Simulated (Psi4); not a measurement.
# C4H10O (1-methoxypropane) at OMP2/def2-SVP (density fitting for correlation)

Aim: the vertical ionisation energy of C4H10O (1-methoxypropane) at OMP2/def2-SVP (density fitting for correlation), from 2 runs. 

Program for the calculation: Psi4 1.11.

1 further run of the same task is left out (set aside as unsound or not needed).

## Step 1: The molecule

C4H10O has 15 atoms, charge 0, and is taken as a singlet. As SMILES, `CCCOC`. The shape is that of a PBE0-D4/def2-TZVP optimisation. This is one conformer, not always the lowest.

Bond lengths: C1–C2 1.519 Å, C2–C3 1.511 Å, C3–O4 1.405 Å, O4–C5 1.398 Å, C1–H6 1.094 Å, C1–H7 1.092 Å, C1–H8 1.091 Å, C2–H9 1.095 Å, C2–H10 1.095 Å, C3–H11 1.101 Å, C3–H12 1.103 Å, C5–H13 1.090 Å, C5–H14 1.100 Å, C5–H15 1.100 Å. Some angles: C1–C2–C3 113.1°, C2–C3–O4 109.3°, C3–O4–C5 112.5°, C1–C2–H9 110.3°, C1–C2–H10 110.2°, C3–C2–H9 107.9°, C3–C2–H10 108.5°, C2–C1–H6 111.0°, C2–C1–H7 111.3°, C2–C1–H8 110.8°.

## Step 2: A single-point energy at OMP2/def2-SVP (density fitting for correlation)

The input, job.json:

```json
{
  "schema_name": "qcschema_input",
  "schema_version": 1,
  "molecule": {
    "schema_name": "qcschema_molecule",
    "schema_version": 2,
    "symbols": ["C", "C", "C", "O", "C", "H", "H", "H", "H", "H", "H", "H", "H", "H", "H"],
    "geometry": [-3.00542043, -1.39291713, -1.96191366, -0.70826935, -2.45683293, -0.60943668, 1.26365986, -0.47639996, -0.02494438, 0.23640474, 1.3220524, 1.63631385, 1.94244948, 3.25448633, 2.21513696, -2.4715728, -0.53781606, -3.76679108, -4.39512502, -2.86841528, -2.3508193, -3.91626842, 0.06254993, -0.82051908, 0.18613802, -3.92533911, -1.76065783, -1.2785887, -3.35728743, 1.16369335, 2.94400433, -1.35550055, 0.83318025, 1.88670256, 0.45806961, -1.78106687, 1.00042101, 4.55896428, 3.5024184, 3.65019498, 2.51522547, 3.13996893, 2.52561897, 4.2938357, 0.51306064],
    "molecular_charge": 0,
    "molecular_multiplicity": 1,
    "fix_symmetry": "c1"
  },
  "driver": "energy",
  "model": {
    "method": "omp2",
    "basis": "def2-SVP"
  },
  "keywords": {
    "puream": true,
    "e_convergence": 1e-09,
    "d_convergence": 1e-08,
    "scf_type": "pk",
    "num_frozen_docc": 5
  }
}
```

The run is started by

```console
$ psi4 --qcschema job.json -n 1 --memory 1600MB
```

stdout:

```text
Psi4 1.11 release

   => Loading Basis Set <=

    Name: DEF2-SVP
    Role: ORBITAL
    Keyword: BASIS

         ---------------------------------------------------------
                                   SCF
                              RHF Reference
                        1 Threads,   1525 MiB Core
         ---------------------------------------------------------

  ==> Geometry <==

    Molecular point group: c1
    Full point group: C1

    Geometry (in Bohr), charge = 0, multiplicity = 1:

       Center              X                  Y                   Z               Mass
    ------------   -----------------  -----------------  -----------------  -----------------
         C           -2.976028712596    -1.502662934493    -2.235438986509    12.000000000000
         C           -0.678877632596    -2.566578734493    -0.882962006509    12.000000000000
         C            1.293051577404    -0.586145764493    -0.298469706509    12.000000000000
         O            0.265796457404     1.212306595507     1.362788523491    15.994914619570
         C            1.971841197404     3.144740525507     1.941611633491    12.000000000000
         H           -2.442181082596    -0.647561864493    -4.040316406509     1.007825032230
         H           -4.365733302596    -2.978161084493    -2.624344626509     1.007825032230
         H           -3.886876702596    -0.047195874493    -1.094044406509     1.007825032230
         H            0.215529737404    -4.035084914493    -2.034183156509     1.007825032230
         H           -1.249196982596    -3.467033234493     0.890168023491     1.007825032230
         H            2.973396047404    -1.465246354493     0.559654923491     1.007825032230
         H            1.916094277404     0.348323805507    -2.054592196509     1.007825032230
         H            1.029812727404     4.449218475507     3.228893073491     1.007825032230
         H            3.679586697404     2.405479665507     2.866443603491     1.007825032230
         H            2.555010687404     4.184089895507     0.239535313491     1.007825032230

  Running in c1 symmetry.

  Rotational constants: A =      0.41368  B =      0.08822  C =      0.08004 [cm^-1]
  Rotational constants: A =  12401.95347  B =   2644.84659  C =   2399.56578 [MHz]
  Nuclear repulsion =  192.703048934648450

  Charge       = 0
  Multiplicity = 1
  Electrons    = 42
  Nalpha       = 21
  Nbeta        = 21

  ==> Algorithm <==

  SCF Algorithm Type is PK.
  DIIS enabled.
  MOM disabled.
  Fractional occupation disabled.
  Guess Type is SAD.
  Energy threshold   = 1.00e-09
  Density threshold  = 1.00e-08
  Integral threshold = 1.00e-12

  ==> Primary Basis <==

  Basis Set: DEF2-SVP
    Blend: DEF2-SVP
    Number of shells: 60
    Number of basis functions: 120
    Number of Cartesian functions: 125
    Spherical Harmonics?: true
    Max angular momentum: 2

  ==> Integral Setup <==

  Using in-core PK algorithm.
   Calculation information:
      Number of atoms:                  15
      Number of AO shells:              60
      Number of primitives:            110
      Number of atomic orbitals:       125
      Number of basis functions:       120

      Integral cutoff                 1.00e-12
      Number of threads:                 1

  Performing in-core PK
  Using 52714860 doubles for integral storage.
  We computed 1502258 shell quartets total.
  Whereas there are 1675365 unique shell quartets.

  ==> DiskJK: Disk-Based J/K Matrices <==

    J tasked:                  Yes
    K tasked:                  Yes
    wK tasked:                  No
    Memory [MiB]:             1144
    Schwarz Cutoff:          1E-12

  Minimum eigenvalue in the overlap matrix is 2.5517302542E-03.
  Reciprocal condition number of the overlap matrix is 4.0035059719E-04.
    Using symmetric orthogonalization.

  ==> Pre-Iterations <==

  SCF Guess: Superposition of Atomic Densities via on-the-fly atomic UHF (no occupation information).

   -------------------------
    Irrep   Nso     Nmo
   -------------------------
     A        120     120
   -------------------------
    Total     120     120
   -------------------------

  ==> Iterations <==

                        Total Energy        Delta E     RMS |[F,P]|

   @RHF iter SAD:  -231.29529488327225   -2.31295e+02   0.00000e+00
   @RHF iter   1:  -231.83819277757823   -5.42898e-01   3.75521e-03 ADIIS/DIIS
   @RHF iter   2:  -231.95109176884640   -1.12899e-01   1.65044e-03 ADIIS/DIIS
   @RHF iter   3:  -231.96994301029633   -1.88512e-02   4.19557e-04 ADIIS/DIIS
   @RHF iter   4:  -231.97172280989307   -1.77980e-03   1.17964e-04 ADIIS/DIIS
   @RHF iter   5:  -231.97182675513056   -1.03945e-04   2.46757e-05 DIIS
   @RHF iter   6:  -231.97183284789978   -6.09277e-06   4.82266e-06 DIIS
   @RHF iter   7:  -231.97183313955645   -2.91657e-07   1.30213e-06 DIIS
   @RHF iter   8:  -231.97183315721196   -1.76555e-08   3.09341e-07 DIIS
   @RHF iter   9:  -231.97183315867662   -1.46466e-09   7.39332e-08 DIIS
   @RHF iter  10:  -231.97183315876330   -8.66862e-11   2.28852e-08 DIIS
   @RHF iter  11:  -231.97183315877035   -7.04858e-12   5.90700e-09 DIIS
  Energy and wave function converged.

  ==> Post-Iterations <==

    Orbital Energies [Eh]
    ---------------------

    Doubly Occupied:

       1A    -20.543484     2A    -11.275404     3A    -11.272708
       4A    -11.218629     5A    -11.211246     6A     -1.361816
       7A     -1.046407     8A     -0.938275     9A     -0.876412
      10A     -0.789943    11A     -0.669968    12A     -0.662808
      13A     -0.633426    14A     -0.591544    15A     -0.566146
      16A     -0.545169    17A     -0.502570    18A     -0.485599
      19A     -0.478142    20A     -0.464574    21A     -0.418465

    Virtual:

      22A      0.177291    23A      0.199339    24A      0.225206
      25A      0.231563    26A      0.258291    27A      0.266912
      28A      0.270577    29A      0.281332    30A      0.292282
      31A      0.310281    32A      0.328295    33A      0.387117
      34A      0.428536    35A      0.437580    36A      0.591825
      37A      0.610607    38A      0.623295    39A      0.648428
      40A      0.656977    41A      0.684346    42A      0.754350
      43A      0.803779    44A      0.845272    45A      0.865608
      46A      0.874305    47A      0.882770    48A      0.884854
      49A      0.900480    50A      0.907119    51A      0.909053
[... 19 lines of this table left out ...]
     109A      3.170868   110A      3.205285   111A      3.245475
     112A      3.263278   113A      3.325815   114A      3.363359
     115A      3.385336   116A      3.425399   117A      3.527587
     118A      3.530871   119A      3.730976   120A      3.939621

    Final Occupation by Irrep:
              A
    DOCC [    21 ]
    NA   [    21 ]
    NB   [    21 ]

  @RHF Final Energy:  -231.97183315877035

   => Energetics <=

    Nuclear Repulsion Energy =            192.7030489346484501
    One-Electron Energy =                -696.2442909295070876
    Two-Electron Energy =                 271.5694088360882574
    Total Energy =                       -231.9718331587703801

Computation Completed

Properties will be evaluated at   0.000000,   0.000000,   0.000000 [a0]

Properties computed using the SCF density matrix

 Multipole Moments:

 ------------------------------------------------------------------------------------
     Multipole            Electronic (a.u.)      Nuclear  (a.u.)        Total (a.u.)
 ------------------------------------------------------------------------------------

 L = 1.  Multiply by 2.5417464519 to convert [e a0] to [Debye]
 Dipole X            :          0.3066301            0.2117323            0.5183624
 Dipole Y            :          0.6610598           -0.6186002            0.0424596
 Dipole Z            :          1.8391975           -2.0120321           -0.1728345
 Magnitude           :                                                    0.5480641

 ------------------------------------------------------------------------------------

	total time  =          6 seconds =       0.10 minutes
  Constructing Basis Sets for DFOCC...

   => Loading Basis Set <=

    Name: (DEF2-SVP AUX)
    Role: JKFIT
    Keyword: DF_BASIS_SCF

   => Loading Basis Set <=

    Name: (DEF2-SVP AUX)
    Role: RIFIT
    Keyword: DF_BASIS_CC

  Module DFOCC Options:
  ----------------------------------------------------------------------------
  ACTIVE                        => (empty)
  BASIS_RELATIVISTIC            => (empty)
  BENCH                         => (empty)
  CC_DIIS_MAX_VECS              => (empty)
  CC_DIIS_MIN_VECS              => (empty)
  CC_LAMBDA                     => (empty)
  CC_MAXITER                    => (empty)
  CC_TYPE                       => (empty)
  CHOLESKY                      => FALSE           !
  CHOLESKY_TOLERANCE            => (empty)
  CI_TYPE                       => (empty)
  COMPUT_S2                     => (empty)
  CUBEPROP_BASIS_FUNCTIONS      => (empty)
  CUBEPROP_FILEPATH             => (empty)
  CUBEPROP_ISOCONTOUR_THRESHOLD => (empty)
  CUBEPROP_ORBITALS             => (empty)
  CUBEPROP_TASKS                => (empty)
  CUBIC_BASIS_TOLERANCE         => (empty)
  CUBIC_BLOCK_MAX_POINTS        => (empty)
  CUBIC_GRID_OVERAGE            => (empty)
  CUBIC_GRID_SPACING            => (empty)
  CUTOFF                        => (empty)
  DDX                           => (empty)
  DEBUG                         => (empty)
  DERTYPE                       => (empty)
  DF_BASIS_CC                   => (empty)
  DIE_IF_NOT_CONVERGED          => (empty)
  DKH_ORDER                     => (empty)
  DOCC                          => (empty)
  DO_DIIS                       => (empty)
  DO_LEVEL_SHIFT                => (empty)
  DO_SCS                        => FALSE           !
  DO_SOS                        => FALSE           !
  E3_SCALE                      => (empty)
  EKT_IP                        => (empty)
  EXTERNAL_POTENTIAL_SYMMETRY   => (empty)
  E_CONVERGENCE                 => 1e-09           !
  FREEZE_CORE                   => (empty)
  FREEZE_CORE_POLICY            => (empty)
  FROZEN_DOCC                   => (empty)
  FROZEN_UOCC                   => (empty)
  HESS_TYPE                     => (empty)
  INTEGRAL_CUTOFF               => (empty)
  INTEGRAL_PACKAGE              => (empty)
  LEVEL_SHIFT                   => (empty)
  LINEQ_SOLVER                  => (empty)
  LITERAL_CFOUR                 => (empty)
  LS_THC_BASIS_TOLERANCE        => (empty)
  LS_THC_DF                     => (empty)
  LS_THC_PRUNING_SCHEME         => (empty)
  LS_THC_RADIAL_POINTS          => (empty)
  LS_THC_SPHERICAL_POINTS       => (empty)
  LS_THC_S_EPSILON              => (empty)
  LS_THC_WEIGHTS_TOLERANCE      => (empty)
  MAT_NUM_COLUMN_PRINT          => (empty)
  MAX_MOGRAD_CONVERGENCE        => (empty)
  MAX_RADIAL_MOMENT             => (empty)
  MBIS_D_CONVERGENCE            => (empty)
  MBIS_MAXITER                  => (empty)
  MBIS_PRUNING_SCHEME           => (empty)
  MBIS_RADIAL_POINTS            => (empty)
  MBIS_SPHERICAL_POINTS         => (empty)
  MOLDEN_WITH_VIRTUAL           => (empty)
  MOLDEN_WRITE                  => (empty)
  MO_DIIS_NUM_VECS              => (empty)
  MO_MAXITER                    => (empty)
  MO_STEP_MAX                   => (empty)
  MP2_AMP_TYPE                  => (empty)
  MP2_OS_SCALE                  => (empty)
  MP2_SOS_SCALE                 => (empty)
  MP2_SOS_SCALE2                => (empty)
  MP2_SS_SCALE                  => (empty)
  MP2_TYPE                      => (empty)
  MP_TYPE                       => (empty)
  NAT_ORBS                      => FALSE           !
  NUM_FROZEN_DOCC               => 5               !
  NUM_FROZEN_UOCC               => (empty)
  NUM_GPUS                      => (empty)
  OCC_ORBS_PRINT                => (empty)
  OEPROP                        => (empty)
  OO_SCALE                      => (empty)
  OPT_METHOD                    => (empty)
  ORBITAL_OPTIMIZER_PACKAGE     => (empty)
  ORB_OPT                       => TRUE            !
  ORB_RESP_SOLVER               => (empty)
  ORTH_TYPE                     => (empty)
  PARENT_SYMMETRY               => (empty)
  PCG_BETA_TYPE                 => (empty)
  PCG_CONVERGENCE               => (empty)
  PCG_MAXITER                   => (empty)
  PCM                           => (empty)
  PE                            => (empty)
  PPL_TYPE                      => (empty)
  PRINT                         => (empty)
  PRINT_NOONS                   => (empty)
  PROPERTIES                    => (empty)
  PROPERTIES_ORIGIN             => (empty)
  PUREAM                        => TRUE            !
  QCHF                          => (empty)
  QC_MODULE                     => (empty)
  RAS1                          => (empty)
  RAS2                          => (empty)
  RAS3                          => (empty)
  RAS4                          => (empty)
  READ_SCF_3INDEX               => (empty)
  REGULARIZATION                => (empty)
  REG_PARAM                     => (empty)
  RELATIVISTIC                  => (empty)
  REMP_A                        => (empty)
  RESTRICTED_DOCC               => (empty)
  RESTRICTED_UOCC               => (empty)
  RMS_MOGRAD_CONVERGENCE        => (empty)
  R_CONVERGENCE                 => (empty)
  SCF_TYPE                      => PK              !
  SCREENING                     => (empty)
  SCS_TYPE                      => (empty)
  SOCC                          => (empty)
  SOS_TYPE                      => (empty)
  TRIPLES_IABC_TYPE             => (empty)
  WFN                           => (empty)
  WFN_TYPE                      => DF-OMP2         !
  WRITER_FILE_LABEL             => (empty)
  ZORA_BASIS_TOLERANCE          => (empty)
  ZORA_NR_DEBUG                 => (empty)
  ZORA_PRUNING_SCHEME           => (empty)
  ZORA_RADIAL_POINTS            => (empty)
  ZORA_SPHERICAL_POINTS         => (empty)

	Warning: cc_lambda option is changed to TRUE
	For this residual convergence, default PCG convergence is:     1.00e-07
	For this energy convergence, default RMS orbital gradient is:     3.16e-07
	For this energy convergence, default MAX orbital gradient is:     2.00e-06

 ==============================================================================
 ==============================================================================
 ==============================================================================

                      DF-OMP2 (DF-OO-MP2)

 ==============================================================================
 ==============================================================================
 ==============================================================================

	MO Hessian type is changed to 'HF'
	MO spaces...

	 FC   OCC   VIR   FV
	----------------------
	  5   16    99    0
	Number of basis functions in the DF-HF basis: 557
	Number of basis functions in the DF-CC basis: 380

	Minimum required memory for amplitudes:     57.43 MB

	Computing DF-MP2 energy using SCF MOs (Canonical DF-MP2)...
	=======================================================================
	Nuclear Repulsion Energy (a.u.)    :   192.70304893464845
	DF-HF Energy (a.u.)                :  -231.97183315877035
	REF Energy (a.u.)                  :  -231.97183315877035
	DF-MP2 Correlation Energy (a.u.)   :    -0.76151215356575
	DF-MP2 Total Energy (a.u.)         :  -232.73334531233610
	=======================================================================

	Number of independent-pairs: 2159

 ==============================================================================
 ================ Performing DF-OMP2 iterations... ============================
 ==============================================================================
	            Minimizing DF-MP2-L Functional
	            ------------------------------
 Iter       E_total           DE           RMS MO Grad      MAX MO Grad      RMS T2
 ----    ---------------    ----------     -----------      -----------     ----------
	successfully fired up coupled DIIS...
   1     -232.7397196442     -6.36e-03       2.30e-04         2.30e-03        7.59e-06
   2     -232.7397927875     -7.31e-05       9.12e-05         1.21e-03        1.09e-06
   3     -232.7398088495     -1.61e-05       7.11e-05         1.05e-03        8.64e-08
   4     -232.7398268979     -1.80e-05       4.97e-05         7.89e-04        9.22e-08
   5     -232.7398432899     -1.64e-05       2.23e-05         3.07e-04        2.21e-08
   6     -232.7398457102     -2.42e-06       1.35e-05         1.84e-04        2.47e-08
   7     -232.7398466299     -9.20e-07       8.59e-06         1.57e-04        7.43e-09
   8     -232.7398470246     -3.95e-07       5.00e-06         1.23e-04        9.69e-09
   9     -232.7398471285     -1.04e-07       3.79e-06         9.94e-05        2.04e-09
  10     -232.7398472071     -7.86e-08       2.44e-06         6.90e-05        4.37e-09
[... 7 lines of this table left out ...]
  18     -232.7398472691     -5.88e-11       1.04e-07         2.47e-06        1.45e-10
  19     -232.7398472692     -6.43e-11       6.19e-08         1.61e-06        4.19e-11
  20     -232.7398472692     -2.07e-11       4.01e-08         9.88e-07        5.44e-11
  21     -232.7398472692     -5.40e-12       3.12e-08         7.20e-07        1.70e-11

 ==============================================================================
 ======================== DF-OMP2 ITERATIONS ARE CONVERGED ====================
 ==============================================================================

	Computing MP2 energy using optimized MOs...
	=======================================================================
	Nuclear Repulsion Energy (a.u.)    :   192.70304893464845
	DF-HF Energy (a.u.)                :  -231.97183315877035
	REF Energy (a.u.)                  :  -231.96476858968174
	DF-MP2 Correlation Energy (a.u.)   :    -0.76801411044721
	DF-MP2 Total Energy (a.u.)         :  -232.73984726921756
	=======================================================================

	=======================================================================
	================ DF-OMP2 FINAL RESULTS ================================
	=======================================================================
	Nuclear Repulsion Energy (a.u.)    :   192.70304893464845
	DF-HF Energy (a.u.)                :  -231.97183315877035
	REF Energy (a.u.)                  :  -231.96476858968174
	DF-OMP2 Correlation Energy (a.u.)  :    -0.76801411044158
	Edfomp2 - Eref (a.u.)              :    -0.77507867953020
	DF-OMP2 Total Energy (a.u.)        :  -232.73984726921194
	=======================================================================

	total time  =         52 seconds =       0.87 minutes

    Psi4 run time: 0:00:58.98
```

The result, in JSON:

```text
{
 "driver": "energy",
 "model": {
  "method": "omp2",
  "basis": "def2-SVP"
 },
 "success": true,
 "return_result": -232.73984726921194,
 "properties": {
  "calcinfo_nbasis": 120,
  "calcinfo_nmo": 120,
  "calcinfo_nalpha": 21,
  "calcinfo_nbeta": 21,
  "calcinfo_natom": 15,
  "nuclear_repulsion_energy": 192.70304893464845,
  "return_energy": -232.73984726921194,
  "scf_one_electron_energy": -696.2442909295071,
  "scf_two_electron_energy": 271.56940883608826,
  "scf_dipole_moment": [0.518362449380013, 0.04245959207404315, -0.17283451385388648],
  "scf_total_energy": -231.97183315877035,
  "scf_iterations": 11,
  "mp2_singles_energy": 0.0,
  "mp2_doubles_energy": -0.7615121535657521,
  "mp2_correlation_energy": -0.7615121535657465,
  "mp2_total_energy": -232.7333453123361
 }
}
```

Wall time 60 s (1 thread of Intel Xeon Platinum 8259CL at 2.50GHz (Skylake/Cascade Lake), shared host); peak memory 0.58 GiB.

(Part 1 of 2 ends here.)
